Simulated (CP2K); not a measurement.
# MgHSF (SMILES [F][Mg][SH]): a chain of runs

Wanted: a structure relaxation (GFN1-xTB), then a geometry optimisation, then a band of images between two shapes (GFN1-xTB) of MgHSF. 

The calculation is run with CP2K 2026.2.

## (1) The structure to begin with

MgHSF: 4 atoms, total charge 0, spin state singlet. SMILES: `[F][Mg][SH]`. Geometry: a GFN2-xTB relaxation, a rough one for these elements and not checked as a minimum. The run starts from this shape.

Bond lengths: F1–Mg2 1.720 Å, Mg2–S3 2.288 Å, S3–H4 1.330 Å. Angles: F1–Mg2–S3 116.7°, Mg2–S3–H4 87.2°.

## (2) A structure relaxation at GFN1-xTB (run 1)

molecule.pdb

```
HETATM    1 F    MOL A   1      -0.515  -0.038   1.823  1.00  0.00           F
HETATM    2 Mg   MOL A   1      -1.005   0.545   0.281  1.00  0.00          MG
HETATM    3 S    MOL A   1       0.364   0.058  -1.486  1.00  0.00           S
HETATM    4 H    MOL A   1       1.155  -0.564  -0.617  1.00  0.00           H
END
```

molecule.inp

```
&GLOBAL
  PROJECT molecule
  RUN_TYPE GEO_OPT
  PRINT_LEVEL LOW
&END GLOBAL

&FORCE_EVAL
  METHOD QS
  &DFT
    CHARGE 0
    MULTIPLICITY 1
    &QS
      METHOD XTB
      EPS_DEFAULT 1.0E-10
      &XTB
        GFN_TYPE 1
        CHECK_ATOMIC_CHARGES F
      &END XTB
    &END QS
    &POISSON
      PERIODIC NONE
      POISSON_SOLVER ANALYTIC
    &END POISSON
    &SCF
      SCF_GUESS ATOMIC
      EPS_SCF 1.0E-06
      MAX_SCF 80
      ADDED_MOS 8
      &DIAGONALIZATION
        ALGORITHM STANDARD
      &END DIAGONALIZATION
      &MIXING
        METHOD BROYDEN_MIXING
        ALPHA 0.4
        NBUFFER 8
      &END MIXING
      &SMEAR ON
        METHOD FERMI_DIRAC
        ELECTRONIC_TEMPERATURE [K] 300
      &END SMEAR
    &END SCF
    &PRINT
      &MOMENTS
        PERIODIC F
        REFERENCE COM
        MAX_MOMENT 1
      &END MOMENTS
      &MULLIKEN OFF
      &END MULLIKEN
      &HIRSHFELD OFF
      &END HIRSHFELD
    &END PRINT
  &END DFT
  &SUBSYS
    &CELL
      ABC [angstrom] 18.2 17.1 19.3
      PERIODIC NONE
    &END CELL
    &TOPOLOGY
      COORD_FILE_NAME molecule.pdb
      COORD_FILE_FORMAT PDB
      CONN_FILE_FORMAT OFF
      &CENTER_COORDINATES
      &END CENTER_COORDINATES
    &END TOPOLOGY
  &END SUBSYS
&END FORCE_EVAL

&MOTION
  &GEO_OPT
    OPTIMIZER LBFGS
    MAX_ITER 100
    MAX_FORCE 4.5E-04
    RMS_FORCE 3.0E-04
  &END GEO_OPT
  &PRINT
    &TRAJECTORY
      &EACH
        GEO_OPT 1
      &END EACH
    &END TRAJECTORY
    &FORCES ON
      &EACH
        GEO_OPT 1
      &END EACH
    &END FORCES
    &RESTART OFF
    &END RESTART
    &RESTART_HISTORY OFF
    &END RESTART_HISTORY
  &END PRINT
&END MOTION
```

Started as:

```sh
$ OMP_NUM_THREADS=1 cp2k.psmp -i molecule.inp -o molecule.out
```

Log:

```text
CP2K| version string:                                       CP2K version 2026.2
[...]
 GLOBAL| Method name                                                        CP2K
[...]
 GLOBAL| Run type                                                        GEO_OPT
[...]
                             - Atoms:                                          4
[...]
                             - Spherical basis functions:                     19
[...]
 Number of electrons:                                                         16
[...]
     1 NoMix/Diag. 0.40E+00    0.0     1.91563282        -9.8736058833 -9.87E+00
[...]
  *** SCF run converged in    56 steps ***
[...]
 ENERGY| Total FORCE_EVAL ( QS ) energy [hartree]            -10.119655254754703
[...]
 OPT| Step number                                                              1
[...]
 OPT| Total energy [hartree]                                      -10.1206892083
[...]
 OPT| Step number                                                             19
[...]
 OPT| Total energy [hartree]                                      -10.1224064525
[...]
 OPT| Step number                                                             20
[...]
 OPT| Total energy [hartree]                                      -10.1224064991
[...]
 ***                    GEOMETRY OPTIMIZATION COMPLETED                      ***
[...]
    14 Broy./Diag. 0.40E+00    0.0     0.00000046       -10.1224067156  7.09E-07
  *** SCF run converged in    14 steps ***
[...]
  Fermi energy:                                                -0.35913691163323
[...]
 TB_DIPOLE| Moment [Debye]          0.20990240       0.37493554      -2.89497582
 TB_DIPOLE| Derivative [a.u.]       0.00000000       0.00000000       0.00000000
 ENERGY| Total FORCE_EVAL ( QS ) energy [hartree]            -10.122406715619423
[...]
```

Wall time 1.8 s (1 thread of Intel Xeon Platinum 8488C (Sapphire Rapids), shared host); peak memory 0.2 GiB.

The path in brief:

```tsv
step	energy from the first frame kept (eV)	largest force (eV/Å)
1	0.0000	0.9843
2	-0.0273	0.2890
3	-0.0306	0.1754
4	-0.0352	0.1903
5	-0.0381	0.2221
6	-0.0401	0.0949
7	-0.0404	0.0328
8	-0.0406	0.0318
9	-0.0408	0.0419
10	-0.0415	0.0901
11	-0.0426	0.1300
12	-0.0439	0.1569
13	-0.0448	0.1311
14	-0.0458	0.0502
15	-0.0463	0.0296
16	-0.0465	0.0500
17	-0.0467	0.0163
18	-0.0467	0.0103
19	-0.0467	0.0074
20	-0.0467	0.0038
21	-0.0467	0.0038
```

After the run. Bond lengths: F1–Mg2 1.715 Å, Mg2–S3 2.189 Å, S3–H4 1.330 Å. Angles: F1–Mg2–S3 142.6°, Mg2–S3–H4 87.1°.

## (3) A structure relaxation at GFN1-xTB (run 2)

molecule.pdb: that of step 2 with these lines changed.

```diff
@@ -1,2 +1,2 @@
-HETATM    1 F    MOL A   1      -0.515  -0.038   1.823  1.00  0.00           F
+HETATM    1 F    MOL A   1      -2.421   1.456  -0.066  1.00  0.00           F
 HETATM    2 Mg   MOL A   1      -1.005   0.545   0.281  1.00  0.00          MG
```

mol.inp

```
&GLOBAL
    PROJECT_NAME mol
    RUN_TYPE GEO_OPT
    PRINT_LEVEL LOW
&END GLOBAL

&MOTION
    &GEO_OPT
        OPTIMIZER LBFGS
        MAX_ITER 100
        MAX_FORCE 4.5E-04
        RMS_FORCE 3.0E-04
    &END GEO_OPT
    &PRINT
        &TRAJECTORY
            &EACH
                GEO_OPT 1
            &END EACH
        &END TRAJECTORY
        &FORCES ON
            &EACH
                GEO_OPT 1
            &END EACH
        &END FORCES
        &RESTART OFF
        &END RESTART
        &RESTART_HISTORY OFF
        &END RESTART_HISTORY
    &END PRINT
&END MOTION

&FORCE_EVAL
    METHOD QS
    &DFT
        &QS
            METHOD XTB
            EPS_DEFAULT 1.0E-10
            &XTB
                GFN_TYPE 1
                CHECK_ATOMIC_CHARGES F
            &END XTB
        &END QS
        &POISSON
            PERIODIC NONE
            POISSON_SOLVER ANALYTIC
        &END POISSON
        &SCF
            SCF_GUESS ATOMIC
            EPS_SCF 1.0E-06
            MAX_SCF 80
            ADDED_MOS 8
            &DIAGONALIZATION
                ALGORITHM STANDARD
            &END DIAGONALIZATION
            &MIXING
                METHOD BROYDEN_MIXING
                ALPHA 0.4
                NBUFFER 8
            &END MIXING
            &SMEAR ON
                METHOD FERMI_DIRAC
                ELECTRONIC_TEMPERATURE [K] 300
            &END SMEAR
        &END SCF
        &PRINT
            &MOMENTS
                PERIODIC F
                REFERENCE COM
                MAX_MOMENT 1
            &END MOMENTS
            &MULLIKEN OFF
            &END MULLIKEN
            &HIRSHFELD OFF
            &END HIRSHFELD
        &END PRINT
    &END DFT
    &SUBSYS
        &CELL
            ABC 19.6 18 17.8
            PERIODIC NONE
        &END CELL
        &TOPOLOGY
            COORD_FILE_NAME molecule.pdb
            COORD_FILE_FORMAT PDB
            CONN_FILE_FORMAT OFF
            &CENTER_COORDINATES
            &END CENTER_COORDINATES
        &END TOPOLOGY
    &END SUBSYS
&END FORCE_EVAL
```

Started as:

```sh
$ OMP_NUM_THREADS=1 cp2k.psmp -i mol.inp > mol.out 2>&1
```

Log:

```text
CP2K| version string:                                       CP2K version 2026.2
[...]
 GLOBAL| Method name                                                        CP2K
[...]
 GLOBAL| Run type                                                        GEO_OPT
[...]
                             - Atoms:                                          4
[...]
                             - Spherical basis functions:                     19
[...]
 Number of electrons:                                                         16
[...]
     1 NoMix/Diag. 0.40E+00    0.0     1.93776246        -9.8626517179 -9.86E+00
[...]
  *** SCF run converged in    55 steps ***
[...]
 ENERGY| Total FORCE_EVAL ( QS ) energy [hartree]            -10.116265715722822
[...]
 OPT| Step number                                                              1
[...]
 OPT| Total energy [hartree]                                      -10.1195571911
[...]
 OPT| Step number                                                             16
[...]
 OPT| Total energy [hartree]                                      -10.1232736858
[...]
 OPT| Step number                                                             17
[...]
 OPT| Total energy [hartree]                                      -10.1232733413
[...]
 ***                    GEOMETRY OPTIMIZATION COMPLETED                      ***
[...]
    15 Broy./Diag. 0.40E+00    0.0     0.00000053       -10.1232732387 -1.65E-07
  *** SCF run converged in    15 steps ***
[...]
  Fermi energy:                                                -0.35513891596106
[...]
 TB_DIPOLE| Moment [Debye]          3.53188617      -2.17510244       0.48920331
 TB_DIPOLE| Derivative [a.u.]       0.00000000       0.00000000       0.00000000
 ENERGY| Total FORCE_EVAL ( QS ) energy [hartree]            -10.123273238699902
[...]
```

Wall time 2.1 s (1 thread of Intel Xeon Platinum 8488C (Sapphire Rapids), shared host); peak memory 0.19 GiB.

The path in brief:

```tsv
step	energy from the first frame kept (eV)	largest force (eV/Å)
1	0.0000	0.7268
2	-0.0195	0.3569
3	-0.0315	0.4078
4	-0.0624	0.4971
5	-0.0679	0.7327
6	-0.0827	0.1674
7	-0.0840	0.0815
8	-0.0852	0.0714
9	-0.0893	0.2049
10	-0.0945	0.2358
11	-0.0974	0.1611
12	-0.1000	0.0797
13	-0.1005	0.0826
14	-0.1010	0.0580
15	-0.1011	0.0055
16	-0.1011	0.0080
17	-0.1011	0.0080
18	-0.1011	0.0080
```

After the run. Bond lengths: F1–Mg2 1.713 Å, Mg2–S3 2.191 Å, S3–H4 1.323 Å. Angles: F1–Mg2–S3 150.6°, Mg2–S3–H4 99.3°.

## (4) A band of images between two shapes at GFN1-xTB (band type D-NEB, end cart set, images 9, spring 0.02 Eh/bohr^2) (run 3)

start.xyz

```xyz
4

F      8.390302     8.706239    11.520066
Mg     8.349374     9.032852     9.836898
S      9.468352     8.730516     7.979934
H     10.358932     8.058181     8.704226
```

end.xyz

```xyz
4

F      7.985593    10.113066     9.739677
Mg     9.461742     9.292188     9.454247
S     11.031218     8.607596     8.087429
H     11.814408     7.986934     8.954771
```

mol.inp

```
&GLOBAL
  PROJECT_NAME mol
  RUN_TYPE BAND
  PRINT_LEVEL LOW
&END GLOBAL
&FORCE_EVAL
  METHOD Quickstep
  &DFT
    CHARGE 0
    MULTIPLICITY 1
    ! Quickstep
    &QS
      METHOD XTB
      EPS_DEFAULT 1.0E-10
      &XTB
        GFN_TYPE 1
        CHECK_ATOMIC_CHARGES F
      &END XTB
    &END QS
    ! no periodic images
    &POISSON
      PERIODIC NONE
      POISSON_SOLVER ANALYTIC
    &END POISSON
    ! self-consistent field
    &SCF
      SCF_GUESS ATOMIC
      EPS_SCF 1.0E-06
      MAX_SCF 80
      ADDED_MOS 8
      &DIAGONALIZATION
        ALGORITHM STANDARD
      &END DIAGONALIZATION
      &MIXING
        METHOD BROYDEN_MIXING
        ALPHA 0.4
        NBUFFER 8
      &END MIXING
      &SMEAR ON
        METHOD FERMI_DIRAC
        ELECTRONIC_TEMPERATURE [K] 300
      &END SMEAR
    &END SCF
    &PRINT
      &MULLIKEN OFF
      &END MULLIKEN
      &HIRSHFELD OFF
      &END HIRSHFELD
    &END PRINT
  &END DFT
  ! structure
  &SUBSYS
    ! vacuum box
    &CELL
      ABC [angstrom] 19.8 18.1 19.5
      PERIODIC NONE
    &END CELL
    &TOPOLOGY
      COORD_FILE_NAME start.xyz
      COORD_FILE_FORMAT XYZ
    &END TOPOLOGY
  &END SUBSYS
&END FORCE_EVAL
! ionic moves
&MOTION
  &BAND
    BAND_TYPE D-NEB
    NUMBER_OF_REPLICA 9
    K_SPRING 0.02
    ROTATE_FRAMES T
    ALIGN_FRAMES T
    &CONVERGENCE_CONTROL
      MAX_FORCE 0.001
      RMS_FORCE 0.0007
      MAX_DR 0.005
      RMS_DR 0.003
    &END CONVERGENCE_CONTROL
    &OPTIMIZE_BAND
      OPT_TYPE DIIS
      &DIIS
        MAX_STEPS 60
        N_DIIS 3
        NO_LS T
        STEPSIZE 1.0
        MAX_STEPSIZE 2.0
      &END DIIS
    &END OPTIMIZE_BAND
    &REPLICA
      COORD_FILE_NAME start.xyz
    &END REPLICA
    &REPLICA
      COORD_FILE_NAME end.xyz
    &END REPLICA
    &PROGRAM_RUN_INFO
      INITIAL_CONFIGURATION_INFO T
    &END PROGRAM_RUN_INFO
    &CONVERGENCE_INFO ON
    &END CONVERGENCE_INFO
  &END BAND
  &PRINT
    &RESTART OFF
    &END RESTART
    &RESTART_HISTORY OFF
    &END RESTART_HISTORY
  &END PRINT
&END MOTION
```

Started as:

```sh
$ OMP_NUM_THREADS=1 cp2k.psmp -i mol.inp -o mol.out
```

Log:

```text
CP2K| version string:                                       CP2K version 2026.2
 CP2K| Input file name                                                   mol.inp

[... 232 lines left out ...]
 BAND TOTAL ENERGY [au]        =                              -88.91679055308484
[... 56 lines left out ...]
 BAND TOTAL ENERGY [au]        =                              -91.02586748819600
[... 56 lines left out ...]
 BAND TOTAL ENERGY [au]        =                              -91.05919890842532
[... 56 lines left out ...]
 BAND TOTAL ENERGY [au]        =                              -91.07385352661804
[... 4 lines left out ...]
 RMS FORCE                     =      0.0053687340     [    0.0007000000 ] ( NO)
```

Wall time 7.2 s (1 thread of Intel Xeon Platinum 8488C (Sapphire Rapids), shared host); peak memory 0.21 GiB.

The job stopped with an error part of the way.

## (5) Results

| quantity | value |
| --- | --- |
| run 1, GFN1-xTB: total energy at the end | -10.12241 Eh |
| run 1, GFN1-xTB: dipole moment (from atomic charges alone) | 2.93 D |
| run 1, GFN1-xTB: dispersion energy | -2.22 kJ/mol |
| run 2, GFN1-xTB: total energy at the end | -10.12327 Eh |
| run 2, GFN1-xTB: dipole moment (from atomic charges alone) | 4.18 D |
| run 2, GFN1-xTB: dispersion energy | -2.17 kJ/mol |
| run 3, GFN1-xTB | no result (stopped) |

**Reading.** The optimisation (run 1, GFN1-xTB) took 20 steps and changed the energy by -0.075 eV. The optimisation (run 2, GFN1-xTB) took 17 steps and changed the energy by -0.191 eV. 1 of the 3 runs gave no usable result.
